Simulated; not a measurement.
A run for the program: R-r2SCAN/def2-TZVPPD on CH2F2 (SMILES FCF) with ghost functions, monomers drawn apart or pushed together. Files ending in .json are basis or fitting sets from the Basis Set Exchange.

Input:
```yaml
crystal:
  periodic: [false, false, false]
  atoms:
    - {symbol: F, position_ang: [-1.04532175, -0.47597452, 3.37437177]}
    - {symbol: C, position_ang: [0.27740604, -0.37067515, 3.03991028]}
    - {symbol: F, position_ang: [0.72679889, 0.84825167, 3.46838200]}
    - {symbol: H, position_ang: [0.36786624, -0.41973711, 1.95404987]}
    - {symbol: H, position_ang: [0.82758528, -1.14546744, 3.57732618]}
basis:
  gaussian:
    orbitals: def2-TZVPPD.json
    ghost_atoms:
      - {symbol: N, position_ang: [-0.00899791, -0.09882619, -0.11896574]}
      - {symbol: H, position_ang: [-1.02158851, -0.08224058, -0.17192577]}
      - {symbol: H, position_ang: [0.31877598, 0.83279346, -0.34891244]}
      - {symbol: H, position_ang: [0.32127543, -0.72331527, -0.84607353]}
hamiltonian:
  xc: {name: r2SCAN}
scf: {lower_state_search: off}
```

It printed:

```
WARN dft: RAYON_NUM_THREADS=2 ignored (pool sized by the plan → 2); use --threads N
Functional definition: r2SCAN
these checks for a lower state are left out or cut short: stability, starts, cluster_reference, orbital_swaps, neighbouring_geometries, increment
integrals: 0.12 GiB planned
1019 factors; their error is unknown
mean field: 1.04 GiB planned
mean field evaluation 1: about -6501.5986 eV, gradient 3.2e1 eV
mean field evaluation 2: about -6501.0648 eV, gradient 3.9e1 eV
mean field evaluation 4: about -6503.1907 eV, gradient 1.9e0 eV
mean field evaluation 8: about -6503.1976 eV, gradient 3.6e-2 eV
mean field evaluation 16: about -6503.1803 eV, gradient 1.6e-5 eV
mean field -6503.18031865 eV, -238.9874686963 hartree, gradient 5.0e-6 eV, S^2 0.000000; 0 other end points of the search recorded, 0 dependent functions left out
reference -6503.18033525 eV, -238.9874693064 hartree; 13, 13 occupied and 226, 226 virtual orbitals, 1019 factors
Total energy: -6503.18033525 eV, -238.9874693064 hartree
Checks for a lower state left out: stability, starts, cluster_reference, orbital_swaps, neighbouring_geometries, increment
```

Self-consistency was reached.

Cost: around 3 core-seconds (rough).
